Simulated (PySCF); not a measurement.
Isomers of C5H6, one GFN2-xTB conformer each. Single-point energies are computed at PBE0/pcSseg-1 (PySCF, gas phase, no added dispersion term), electronic only.

| SMILES | GFN2-xTB relative energy (kJ/mol) |
| --- | --- |
| C=C=CC=C | 0.0 |
| C=C=C=CC | 10.6 |

Conformers: `[CH2:1]=[C:2]=[CH:3][CH:4]=[CH2:5]` with C2–C3–C4–C5 180°.

Problem. What does PBE0/pcSseg-1 give for the same structures?

Solution. 
| SMILES | PBE0/pcSseg-1 E (Eh) | PBE0/pcSseg-1 (kJ/mol) | GFN2-xTB (kJ/mol) | point group |
| --- | --- | --- | --- | --- |
| C=C=CC=C | -193.78947 | 0.0 | 0.0 | Cs |
| C=C=C=CC | -193.77840 | 29.1 | 10.6 | Cs |

Both levels put the same isomer lowest. 

Problem. Which frontier levels, dipoles and rotational constants go with these structures?

Solution. 
```csv
SMILES,"HOMO (eV, PBE0/pcSseg-1)",LUMO (eV),dipole (D),"A, B, C (MHz)"
C=C=CC=C,-6.71,-0.66,0.25,"35073, 2356, 2241"
C=C=C=CC,-6.72,-1.31,0.77,"29925, 2252, 2121"
```

Cost: of two timed runs behind this (PBE0/pcSseg-1 NMR shielding; inputs of 11 atoms), the shorter took 5.6 s of wall time and the longer 18 s, on one thread (processor not recorded).
